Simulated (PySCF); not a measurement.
Numbering as in the mapped SMILES `[CH2:1]=[C:2]=[C:3]([CH3:4])[CH3:5]`; H(Xn) means a hydrogen on atom n.

Geometry: PBE0-D3(BJ)/def2-TZVP; GIAO absolute shieldings from PySCF, gas phase, non-relativistic, averaged over equivalent atoms.

At B97-2/pcSseg-2 (292 basis functions):
| atoms | σ (ppm) |
| --- | --- |
| C2 | -36.0 |
| C3 | 83.1 |
| C1 | 110.2 |
| C4/C5 | 162.2 |
| H(C1) | 26.89 |
| H(C4)/H(C5) | 29.88 |

**Question.** Predict the values at KT3/pcSseg-2 on the same geometry.

**Answer.** 
```tsv
atoms	σ at KT3/pcSseg-2	change
C2	-26.2	+9.8
C3	86.3	+3.2
C1	113.6	+3.4
C4/C5	159.7	-2.5
H(C1)	26.96	+0.07
H(C4)/H(C5)	29.83	-0.05
```

The largest change is at C2 (central carbon of an allene). Cost: 292 basis functions. The order of the carbon signals is the same at both levels.

Run times: of two timed runs behind this (inputs of 13 atoms), the shorter needed 34 s of wall time and the longer 36 s, on 2 threads of Intel Xeon at 2.7 GHz. The hosts were shared with other jobs.
